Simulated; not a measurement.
The input (input.yaml):

```yaml
crystal:
  periodic: [false, false, false]
  atoms:
    - { symbol: Si, position_ang: [0.159581, 0.042773, -0.345262] }
    - { symbol: O, position_ang: [0.677227, 0.19204, 1.514842] }
    - { symbol: H, position_ang: [0.594133, -0.661886, 1.973741] }
    - { symbol: H, position_ang: [1.515253, 0.008969, 0.549608] }
    - { symbol: H, position_ang: [-0.715337, 1.246255, -0.542369] }
    - { symbol: H, position_ang: [-0.810356, -1.10955, -0.33196] }
basis:
  gaussian: { orbitals: def2-SVP }
hamiltonian:
  xc: b3lyp
  dispersion: d4
md:
  timestep: 0.5
  n_steps: 200
  ensemble: nve
  temperature: 300.0
  initial_velocities: maxwell_boltzmann
  seed: 3856
```

Run as:

```bash
$ dft run input.yaml --threads 1 --pin off --max-ram 2048MiB --backend cpu --events-out ev --progress --plain --runs-dir out
```

Hardware: 1 thread of AMD EPYC 7R43 64-Core Processor (Zen 3), on a shared host.

Question: Roughly how long does this run take, and how much memory?

Answer: 4.3 min, with a peak of 0.11 GiB, for 201 ionic steps.
